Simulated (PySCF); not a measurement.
# CCSD(T)/STO-3G run of S2F2 (Difluorodisulfane)

What is the energy change on altering one bond length of S2F2 (Difluorodisulfane) at CCSD(T)/STO-3G? Input form: a Python script.

The calculation is run with PySCF 2.14.0.

13 further runs of the same task are left out: 4 that didn't finish, 9 set aside as unsound or not needed.

### Step 1. Starting point

The species is S2F2 (4 atoms), meant as a singlet with charge 0. SMILES: `FSSF`. Geometry: relaxed at PBE0-D4/def2-TZVP.

Bond lengths: F1–S2 1.631 Å, S2–S3 1.890 Å, S3–F4 1.631 Å. Angles: F1–S2–S3 108.6°, S2–S3–F4 108.6°.

### Step 2. The energy at CCSD(T)/STO-3G

The input, job.py:

```python
from pyscf import gto, cc

mol = gto.Mole()
mol.atom = [
    ('F', (-1.783750, -0.199930, -0.621590)),
    ('S', (-0.467670, 0.764150, -0.632370)),
    ('S', (1.044990, -0.276390, -0.184720)),
    ('F', (1.206410, -0.287820, 1.438680)),
]
mol.spin = 0
mol.verbose = 3
mol.max_memory = 1860
mol.basis = 'sto-3g'
mol.charge = 0
mol.build()

mf = mol.RHF()
mf.conv_tol = 1e-10
mf.kernel()
if not mf.converged:
    mf = mf.newton().run(mf.mo_coeff, mf.mo_occ)

mycc = cc.CCSD(mf, frozen=12)
mycc.kernel()
e_t = mycc.ccsd_t()
etot = mycc.e_tot + e_t
print('Final energy', etot)
```

Launch:

```console
$ OMP_NUM_THREADS=1 python job.py
```

Standard output:

```text
converged SCF energy = -982.331905348405
E(CCSD) = -982.4387833532646  E_corr = -0.1068780048599818
CCSD(T) correction = -0.00201212923094105
Final energy -982.4407954824956
```

Run time: 0.95 s. Hardware: 1 thread of Arm Neoverse V1, shared host; peak memory 0.12 GiB.

### Step 3. The distorted shape, same level

The input, run.py:

```python
from pyscf import gto, scf, cc

molecule = gto.M(
    atom='''
F       -2.540109       0.320360      -0.845423
S       -1.224029       1.284440      -0.856203
S        1.044990      -0.276390      -0.184720
F        1.206410      -0.287820       1.438680
''',
    verbose=4,
    max_memory=1860,
    basis='sto-3g',
)

hf = scf.RHF(molecule)
hf.conv_tol = 1e-10
hf.kernel()
if not hf.converged:
    hf = hf.newton().run(hf.mo_coeff, hf.mo_occ)

mycc = cc.CCSD(hf, frozen=12)
mycc.kernel()
e_t = mycc.ccsd_t()
etot = mycc.e_tot + e_t
print(f'total energy: {etot:.8f} hartree')
```

Launch:

```console
$ OMP_NUM_THREADS=1 python run.py
```

Standard output:

```text
PySCF version 2.14.0

[INPUT] num. atoms = 4
[INPUT] num. electrons = 50
[INPUT] charge = 0
[INPUT] spin (= nelec alpha-beta = 2S) = 0
[INPUT] symmetry False subgroup None
[INPUT] Mole.unit = angstrom
[INPUT] Symbol           X                Y                Z      unit          X                Y                Z       unit  Magmom
[INPUT]  1 F     -2.540109000000   0.320360000000  -0.845423000000 AA   -4.800110336543   0.605392661266  -1.597617929408 Bohr   0.0
[INPUT]  2 S     -1.224029000000   1.284440000000  -0.856203000000 AA   -2.313079578525   2.427239823436  -1.617989177031 Bohr   0.0
[INPUT]  3 S      1.044990000000  -0.276390000000  -0.184720000000 AA    1.974744902909  -0.522301403569  -0.349070209730 Bohr   0.0
[INPUT]  4 F      1.206410000000  -0.287820000000   1.438680000000 AA    2.279784493937  -0.543900973172   2.718711180889 Bohr   0.0

[... 46 lines left out ...]
converged SCF energy = -982.228037248179
[... 12 lines left out ...]
Init t2, MP2 energy = -982.348820062403  E_corr(MP2) -0.120782814223424
[... 16 lines left out ...]
CCSD converged
[... 2 lines left out ...]
total energy: -982.41187848 hartree
```

Wall time 0.85 s (1 thread of Arm Neoverse V1, shared host); peak memory 0.1 GiB.

### Step 4. Summary of results

Level: CCSD(T)/STO-3G, 12 core orbitals frozen.

| quantity | value |
| --- | --- |
| first shape: total energy | -982.44080 Eh |
| first shape: dipole moment (Hartree–Fock density) | 0.46 D |
| first shape: HOMO energy (Hartree–Fock orbitals) | -7.68 eV |
| first shape: LUMO energy (Hartree–Fock orbitals) | 9.62 eV |
| first shape: HOMO–LUMO gap (Hartree–Fock orbitals) | 17.30 eV |
| first shape: correlation energy (12 core orbitals frozen) | -108.9 mEh |
| first shape: (T) correction | -2.01 mEh |
| first shape: T1 diagnostic | 0.011 |
| distorted shape: total energy | -982.41188 Eh |
| distorted shape: dipole moment (Hartree–Fock density) | 0.59 D |
| distorted shape: HOMO energy (Hartree–Fock orbitals) | -6.16 eV |
| distorted shape: LUMO energy (Hartree–Fock orbitals) | 2.28 eV |
| distorted shape: HOMO–LUMO gap (Hartree–Fock orbitals) | 8.44 eV |
| distorted shape: correlation energy (12 core orbitals frozen) | -183.8 mEh |
| distorted shape: (T) correction | -8.00 mEh |
| distorted shape: T1 diagnostic | 0.014 |
| energy change with the S2–S3 bond stretched from 1.890 to 2.835 Å | 0.787 eV |

With the S2–S3 bond stretched from 1.890 to 2.835 Å the energy rises by 0.79 eV (18.1 kcal/mol). The first shape isn't relaxed at this level, so the change isn't measured from a minimum. A restricted reference can't describe the breaking bond well at this length. The minimal basis adds a large error of its own. Mulliken charges (first shape) of the mean-field density run from -0.20 on F1 to +0.20 on S2; they depend strongly on the basis. The triples (first shape) make up 1.8 % of the correlation energy. Mulliken charges (distorted shape) of the mean-field density run from -0.20 on F1 to +0.20 on S2. The triples (distorted shape) make up 4.4 % of the correlation energy.
